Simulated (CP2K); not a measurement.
# SiH2Cl− (SMILES [SiH2-]Cl) at MNDO

Aim: the vertical singlet–triplet gap of SiH2Cl− at MNDO, from 2 runs. 

The results are computed with CP2K 2026.2.

## Step 1: Starting point

The species is SiH2Cl− (4 atoms), meant as a singlet with charge -1. SMILES: `[SiH2-]Cl`. The coordinates come from a GFN2-xTB relaxation.

Bond lengths: Si1–Cl2 2.290 Å, Si1–H3 1.492 Å, Si1–H4 1.493 Å. Angles: Cl2–Si1–H3 95.2°, Cl2–Si1–H4 94.9°, H3–Si1–H4 98.8°.

## Step 2: Energy and forces at MNDO

gas.inp reads:

```
&GLOBAL
  PROJECT gas
  RUN_TYPE ENERGY_FORCE
  PRINT_LEVEL MEDIUM
&END GLOBAL

&FORCE_EVAL
  METHOD QUICKSTEP
  &DFT
    CHARGE -1
    &QS
      METHOD MNDO
      EPS_DEFAULT 1.0E-10
      &SE
        &COULOMB
          CUTOFF [angstrom] 50
          RC_RANGE [angstrom] 0
        &END COULOMB
        &EXCHANGE
          CUTOFF [angstrom] 50
          RC_RANGE [angstrom] 0
        &END EXCHANGE
      &END SE
    &END QS
    &POISSON
      PERIODIC NONE
      POISSON_SOLVER ANALYTIC
    &END POISSON
    &SCF
      SCF_GUESS ATOMIC
      EPS_SCF 1.0E-06
      MAX_SCF 100
      ADDED_MOS 4
      &DIAGONALIZATION
        ALGORITHM STANDARD
      &END DIAGONALIZATION
      &MIXING
        METHOD DIRECT_P_MIXING
        ALPHA 0.4
      &END MIXING
    &END SCF
    &PRINT
      &MOMENTS
        PERIODIC F
        REFERENCE COM
        MAX_MOMENT 1
      &END MOMENTS
      &MO ON
        ENERGIES T
        OCCUPATION_NUMBERS T
        NDIGITS 6
        &EACH
          QS_SCF 0
        &END EACH
        ADD_LAST NUMERIC
      &END MO
      &HIRSHFELD OFF
      &END HIRSHFELD
    &END PRINT
  &END DFT
  &SUBSYS
    &CELL
      ABC 18.6 17.6 18
      PERIODIC NONE
    &END CELL
    &COORD
      Si     8.461590     9.385600     9.463570
      Cl    10.621590     8.831890     9.984180
      H      7.978410     7.976790     9.375030
      H      8.736320     9.623210     8.015820
    &END COORD
  &END SUBSYS
  &PRINT
    &FORCES ON
    &END FORCES
  &END PRINT
&END FORCE_EVAL
```

Run with:

```bash
$ OMP_NUM_THREADS=1 cp2k.psmp -i gas.inp -o gas.out
```

Standard output:

```text
CP2K| version string:                                       CP2K version 2026.2
 CP2K| Input file name                                                   gas.inp

 GLOBAL| Basis set file name                                           BASIS_SET
 GLOBAL| Potential file name                                           POTENTIAL
 GLOBAL| Coordinate file name                                      __STD_INPUT__
 GLOBAL| Method name                                                        CP2K
 GLOBAL| Project name                                                        gas
 GLOBAL| Run type                                                   ENERGY_FORCE
 GLOBAL| FFT library                                                       FFTW3
 GLOBAL| Diagonalization library                                       ScaLAPACK
 GLOBAL| Global print level                                               MEDIUM
 GLOBAL| Total number of message passing processes                             1
 GLOBAL| Number of threads for this process                                    1
 GLOBAL| CPU model name                                 Intel(R) Xeon(R) 6975P-C

 CELL| Volume [angstrom^3]:                                          5892.480000
 CELL| Vector a [angstrom]:      18.600     0.000     0.000   |a| =    18.600000
 CELL| Vector b [angstrom]:       0.000    17.600     0.000   |b| =    17.600000
 CELL| Vector c [angstrom]:       0.000     0.000    18.000   |c| =    18.000000
 CELL| Angle (b,c), alpha [degree]:                                    90.000000
 CELL| Angle (a,c), beta  [degree]:                                    90.000000
 CELL| Angle (a,b), gamma [degree]:                                    90.000000
 CELL| Numerically orthorhombic:                                             YES
 CELL| Periodicity                                                          NONE

 GENERATE|  Preliminary Number of Bonds generated:                             0
 GENERATE|  Achieved consistency in connectivity generation.

                                   2008 - 2015

 SEMIEMPIRICAL|                             Coulomb Integral cutoff/taper values
 SEMIEMPIRICAL| Cutoff [a.u.]                                             94.486
 SEMIEMPIRICAL| Taper  [a.u.]                                             94.486
 SEMIEMPIRICAL| Range  [a.u.]                                              0.000

 SEMIEMPIRICAL|                            Exchange Integral cutoff/taper values
 SEMIEMPIRICAL| Cutoff [a.u.]                                             94.486
 SEMIEMPIRICAL| Taper  [a.u.]                                             94.486
 SEMIEMPIRICAL| Range  [a.u.]                                              0.000

 *** WARNING in qs_environment.F:2210 :: More added MOs requested than     ***
 *** available. The full set of unoccupied MOs will be used. Use           ***
 *** 'ADDED_MOS -1' to always use all available MOs and to get rid of this ***
 *** warning.                                                              ***

 ATOMIC KIND INFORMATION

  1. Atomic kind: Si                                    Number of atoms:       1

     Orbital Basis Set                                            Silicon_STO-6G

       Number of orbital shell sets:                                           2
       Number of orbital shells:                                               2
       Number of primitive Cartesian functions:                               12
       Number of Cartesian basis functions:                                    4
       Number of spherical basis functions:                                    4
       Norm type:                                                              2

     AE Potential information for                                        Silicon
       Gaussian exponent of the core charge distribution:               1.623245
       Electronic configuration (s p d ...):                       2   2   0   0

  2. Atomic kind: Cl                                    Number of atoms:       1

     Orbital Basis Set                                           Chlorine_STO-6G

       Number of orbital shell sets:                                           2
       Number of orbital shells:                                               2
       Number of primitive Cartesian functions:                               12
       Number of Cartesian basis functions:                                    4
       Number of spherical basis functions:                                    4
       Norm type:                                                              2

     AE Potential information for                                       Chlorine
       Gaussian exponent of the core charge distribution:               2.040608
       Electronic configuration (s p d ...):                       2   5   0   0

  3. Atomic kind: H                                     Number of atoms:       2

     Orbital Basis Set                                           Hydrogen_STO-6G

       Number of orbital shell sets:                                           1
       Number of orbital shells:                                               1
       Number of primitive Cartesian functions:                                6
       Number of Cartesian basis functions:                                    1
       Number of spherical basis functions:                                    1
       Norm type:                                                              2

     AE Potential information for                                       Hydrogen
       Gaussian exponent of the core charge distribution:              12.500000
       Electronic configuration (s p d ...):                       1   0   0   0

 MOLECULE KIND INFORMATION

 All atoms are their own molecule, skipping detailed information

 TOTAL NUMBERS AND MAXIMUM NUMBERS

  Total number of            - Atomic kinds:                                   3
                             - Atoms:                                          4
                             - Shell sets:                                     6
                             - Shells:                                         6
                             - Primitive Cartesian functions:                 36
                             - Cartesian basis functions:                     10
                             - Spherical basis functions:                     10

  Maximum angular momentum of the orbital basis functions:                     1

 MODULE QUICKSTEP: ATOMIC COORDINATES IN ANGSTROM

   Atom Kind Element         X             Y             Z       Z(eff)     Mass
      1    1 Si   14      8.461590      9.385600      9.463570   4.0000  28.0855
      2    2 Cl   17     10.621590      8.831890      9.984180   7.0000  35.4530
      3    3 H     1      7.978410      7.976790      9.375030   1.0000   1.0079
      4    3 H     1      8.736320      9.623210      8.015820   1.0000   1.0079

 SCF PARAMETERS         Density guess:                                    ATOMIC
                        --------------------------------------------------------
                        max_scf:                                             100
                        max_scf_history:                                       0
                        max_diis:                                              4
                        --------------------------------------------------------
                        eps_scf:                                        1.00E-06
                        eps_scf_history:                                0.00E+00
                        eps_diis:                                       1.00E-01
                        eps_eigval:                                     1.00E-05
                        --------------------------------------------------------
                        level_shift [a.u.]:                             0.000000
                        added MOs                                         3    0
                        --------------------------------------------------------
                        Mixing method:                           DIRECT_P_MIXING
                        --------------------------------------------------------
                        No outer SCF

 PW_GRID| Information for grid number                                          1
 PW_GRID| Cutoff [a.u.]                                                      1.0
 PW_GRID| spherical cutoff:                                                   NO
 PW_GRID|   Bounds   1             -7       7                Points:          15
 PW_GRID|   Bounds   2             -7       7                Points:          15
 PW_GRID|   Bounds   3             -7       7                Points:          15
 PW_GRID| Volume element (a.u.^3)   11.78         Volume (a.u.^3)     39764.4266
 PW_GRID| Grid span                                                    FULLSPACE

 POISSON| Solver                                                        ANALYTIC
 POISSON| Periodicity                                                       NONE

 Extrapolation method: initial_guess

 Number of electrons:                                                         14
 Number of occupied orbitals:                                                  7
 Number of molecular orbitals:                                                10

 Number of orbital functions:                                                 10
 Number of independent orbital functions:                                     10

 SCF WAVEFUNCTION OPTIMIZATION

  Step     Update method      Time    Convergence         Total energy    Change
  ------------------------------------------------------------------------------
     1 P_Mix/Diag. 0.40E+00    0.0     0.81504795       -15.9897504767 -1.60E+01
     2 P_Mix/Diag. 0.40E+00    0.0     0.47476652       -16.4009961960 -4.11E-01
     3 P_Mix/Diag. 0.40E+00    0.0     0.28232916       -16.7227526407 -3.22E-01
     4 P_Mix/Diag. 0.40E+00    0.0     0.16765968       -16.9438320398 -2.21E-01
     5 P_Mix/Diag. 0.40E+00    0.0     0.09897505       -17.0870655776 -1.43E-01
     6 DIIS/Diag.  0.53E-02    0.0     0.14106689       -17.1770883702 -9.00E-02
     7 P_Mix/Diag. 0.40E+00    0.0     0.00584989       -17.3197118359 -1.43E-01
     8 DIIS/Diag.  0.70E-03    0.0     0.01176176       -17.3197315926 -1.98E-05
     9 DIIS/Diag.  0.65E-03    0.0     0.00094457       -17.3197962409 -6.46E-05
    10 DIIS/Diag.  0.38E-03    0.0     0.00380621       -17.3197975650 -1.32E-06
    11 DIIS/Diag.  0.22E-03    0.0     0.00355211       -17.3197983156 -7.51E-07
    12 DIIS/Diag.  0.33E-03    0.0     0.00206163       -17.3197978876  4.28E-07
    13 DIIS/Diag.  0.12E-04    0.0     0.00008793       -17.3197987758 -8.88E-07
    14 DIIS/Diag.  0.19E-05    0.0     0.00000775       -17.3197987785 -2.71E-09
    15 DIIS/Diag.  0.90E-06    0.0     0.00000446       -17.3197987786 -5.22E-11
    16 DIIS/Diag.  0.30E-06    0.0     0.00000088       -17.3197987786 -1.00E-11

  *** SCF run converged in    16 steps ***

  Core-core repulsion energy [eV]:                            291.35523451626324
  Core Hamiltonian energy [eV]:                              -799.24790028346388
  Two-electron integral energy [eV]:                           73.19394577081535
  Electronic energy [eV]:                                    -762.65092739805618

  Total energy [eV]:                                         -471.29569288179300

  Atomic reference energy [eV]:                               470.24571392855239
  Heat of formation [kcal/mol]:                               -24.21309179209136

 MO| EIGENVALUES AND OCCUPATION NUMBERS
 MO|
 MO|  Index      Eigenvalue [a.u.]        Eigenvalue [eV]             Occupation
 MO|      1              -0.636180             -17.311345               2.000000
 MO|      2              -0.461574             -12.560073               2.000000
 MO|      3              -0.243886              -6.636482               2.000000
 MO|      4              -0.241974              -6.584446               2.000000
 MO|      5              -0.230240              -6.265153               2.000000
 MO|      6              -0.194705              -5.298186               2.000000
 MO|      7              -0.061137              -1.663612               2.000000
 MO|      8               0.245614               6.683495               0.000000
 MO|      9               0.283896               7.725197               0.000000
 MO|     10               0.326128               8.874388               0.000000
 MO| Sum:                                                              14.000000
 MO| E(Fermi):           -0.061137 a.u.         -1.663612 eV
 MO| Band gap:            0.306751 a.u.          8.347107 eV

 POPULATION ANALYSIS

  # Atom   Element   Kind        Atomic population                    Net charge
       1      Si        1                 3.349912                      0.650088
       2      Cl        2                 7.719922                     -0.719922
       3      H         3                 1.465116                     -0.465116
       4      H         3                 1.465049                     -0.465049
 # Total charge                          14.000000                     -1.000000

 SE_DIPOLE| Dipole type                                             non-periodic
 SE_DIPOLE| Moment [a.u.]          -0.08909889      -0.10667990      -0.18207181
 SE_DIPOLE| Moment [Debye]         -0.22646676      -0.27115322      -0.46278035
 SE_DIPOLE| Derivative [a.u.]       0.00000000       0.00000000       0.00000000

 ENERGY| Total FORCE_EVAL ( QS ) energy [hartree]            -17.319798778563708

 FORCES| Atomic forces [hartree/bohr]
 FORCES|   Atom     x               y               z               |f|
 FORCES|      1  1.33179890E-02 -2.36139543E-02 -2.16625386E-02   3.47023521E-02
 FORCES|      2 -1.19929789E-02  4.27428219E-03 -1.25733609E-03   1.27938237E-02
 FORCES|      3  5.84104301E-03  2.35339371E-02 -4.34705948E-05   2.42480075E-02
 FORCES|      4 -7.16605308E-03 -4.19426502E-03  2.29633453E-02   2.44184234E-02
 FORCES| Sum     0.00000000E+00  1.11022302E-16 -3.46944695E-17
 FORCES| Total atomic force                                       1.16317057E-16

 MEMORY| Estimated peak process memory [MiB]                                 187

 -------------------------------------------------------------------------------
 ----                             MULTIGRID INFO                            ----
 -------------------------------------------------------------------------------
 total grid count     :           930              cutoff [a.u.]            1.00

 -------------------------------------------------------------------------------
 -                                                                             -
 -                                T I M I N G                                  -
 -                                                                             -
 -------------------------------------------------------------------------------
 SUBROUTINE                       CALLS  ASD         SELF TIME        TOTAL TIME
                                MAXIMUM       AVERAGE  MAXIMUM  AVERAGE  MAXIMUM
 CP2K                                 1  1.0    0.005    0.005    0.037    0.037
 qs_forces                            1  2.0    0.000    0.000    0.028    0.028
 qs_energies                          1  3.0    0.000    0.000    0.027    0.027
 scf_env_do_scf                       1  4.0    0.000    0.000    0.026    0.026
 scf_env_do_scf_inner_loop           16  5.0    0.001    0.001    0.026    0.026
 qs_scf_new_mos                      16  6.0    0.000    0.000    0.020    0.020
 calculate_dm_sparse                 16  7.0    0.000    0.000    0.012    0.012
 cp_dbcsr_plus_fm_fm_t               16  8.0    0.000    0.000    0.011    0.011
 dbcsr_multiply_generic              16  9.0    0.001    0.001    0.008    0.008
 make_m2s                            32 10.0    0.000    0.000    0.005    0.005
 rebuild_ks_matrix                   17  6.8    0.000    0.000    0.004    0.004
 build_se_fock_matrix                17  7.8    0.000    0.000    0.004    0.004
 qs_ks_update_qs_env                 16  6.0    0.000    0.000    0.004    0.004
 dbcsr_complete_redistribute         48  9.3    0.001    0.001    0.003    0.003
 qs_init_subsys                       1  2.0    0.001    0.001    0.003    0.003
 -------------------------------------------------------------------------------

 -------------------------------------------------------------------------------
```

Run time: 1.1 s. Hardware: 1 thread of Intel Xeon 6975P-C (Granite Rapids), shared host; peak memory 0.18 GiB.

[end of part 1 of 2]
